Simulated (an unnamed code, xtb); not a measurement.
## Relative energy of two isomers of C4H10O2

Structure a is `CCC(C)(O)O`, a singlet and structure b is `CC(C)C(O)O`, a singlet. Both are isolated molecules in the gas phase, relaxed with PBE-D3(BJ)/def2-SVP; the shapes shown needn't be the lowest conformers.

a (Å):

```tsv
atom	x (Å)	y (Å)	z (Å)
C	-2.8308	-2.1243	0.8390
C	-2.0755	-0.8229	0.5726
C	-1.4137	-0.7656	-0.8175
C	-0.6346	0.5313	-1.0330
O	-0.4740	-1.8148	-0.9958
O	-2.4745	-0.8865	-1.7579
H	-3.3155	-2.1115	1.8349
H	-2.1496	-3.0027	0.8288
H	-3.6127	-2.2867	0.0718
H	-2.7701	0.0388	0.6534
H	-1.2788	-0.6717	1.3297
H	-0.1636	0.5189	-2.0370
H	0.1726	0.6385	-0.2829
H	-1.3142	1.4014	-0.9644
H	-0.9669	-2.6452	-0.8483
H	-2.0504	-0.8885	-2.6375
```

b (Å):

```xyz
16

C     1.0408   -0.1102   -2.0037
C     0.4634   -0.4693   -0.6309
C    -0.2336   -1.8327   -0.6416
C    -0.4838    0.6260   -0.1153
O    -1.0489    0.3232    1.1433
O     0.2462    1.8332   -0.0750
H     1.5576    0.8673   -1.9743
H     0.2330   -0.0477   -2.7641
H     1.7598   -0.8817   -2.3458
H     1.3048   -0.4987    0.1025
H     0.4745   -2.6380   -0.9217
H    -0.6678   -2.0704    0.3484
H    -1.0630   -1.8444   -1.3806
H    -1.3669    0.7054   -0.7973
H    -0.2948    0.1917    1.7529
H    -0.3783    2.5217    0.2208
```

Estimate which is lower in electronic energy at CCSD(T)/def2-SVP + ΔMP2/def2-TZVPP, and by roughly how much.

The CCSD(T)/def2-SVP + ΔMP2/def2-TZVPP calculation puts structure a lower, by 13.9 kJ/mol.

The same difference at several levels:

```json
{"level": "GFN2-xTB", "geometry": "GFN2-xTB", "E(b) − E(a) (kJ/mol)": "+7.6", "departure from the last row (kJ/mol)": "−6.3", "job, with rough time for the two": "optimisation"}
{"level": "HF/STO-3G", "geometry": "GFN2-xTB", "E(b) − E(a) (kJ/mol)": "+11.1", "departure from the last row (kJ/mol)": "−2.8", "job, with rough time for the two": "single point, 0.42 s"}
{"level": "r2SCAN-D4/def2-SVP", "geometry": "GFN2-xTB", "E(b) − E(a) (kJ/mol)": "+15.1", "departure from the last row (kJ/mol)": "+1.2", "job, with rough time for the two": "single point, 6.2 s"}
{"level": "PBE-D3(BJ)/def2-SVP", "geometry": "PBE-D3(BJ)/def2-SVP", "E(b) − E(a) (kJ/mol)": "+12.3", "departure from the last row (kJ/mol)": "−1.6", "job, with rough time for the two": "optimisation, 26 s"}
{"level": "HF/def2-SVP", "geometry": "PBE-D3(BJ)/def2-SVP", "E(b) − E(a) (kJ/mol)": "+12.8", "departure from the last row (kJ/mol)": "−1.1", "job, with rough time for the two": "part of the CCSD(T) run"}
{"level": "MP2/def2-SVP", "geometry": "PBE-D3(BJ)/def2-SVP", "E(b) − E(a) (kJ/mol)": "+13.9", "departure from the last row (kJ/mol)": "0.0", "job, with rough time for the two": "part of the CCSD(T) run"}
{"level": "CCSD(T)/def2-SVP", "geometry": "PBE-D3(BJ)/def2-SVP", "E(b) − E(a) (kJ/mol)": "+14.0", "departure from the last row (kJ/mol)": "+0.1", "job, with rough time for the two": "single point"}
{"level": "CCSD(T)/def2-SVP + ΔMP2/def2-TZVPP", "geometry": "PBE-D3(BJ)/def2-SVP", "E(b) − E(a) (kJ/mol)": "+13.9", "departure from the last row (kJ/mol)": "", "job, with rough time for the two": "single point, 2 min"}
```

As drawn, both hold the same kinds of bond in the same numbers.

The levels shown agree on the order. The largest departure from CCSD(T)/def2-SVP + ΔMP2/def2-TZVPP is that of GFN2-xTB, 6.3 kJ/mol. The last row adds to CCSD(T) the change of the MP2 difference between the two basis sets, here −0.1 kJ/mol.

With harmonic frequencies from PBE-D3(BJ)/def2-SVP (ideal gas, rigid rotor, one conformer each, 298.15 K, 1 atm): on the last row, ΔE + ΔZPE = +15.8, ΔH = +15.6, ΔG = +15.4 kJ/mol.

The correlated steps freeze 6 core orbitals. Codes used: unnamed code, xtb 6.7.1; the last row on 2 threads of Arm Neoverse V2 on a shared host.
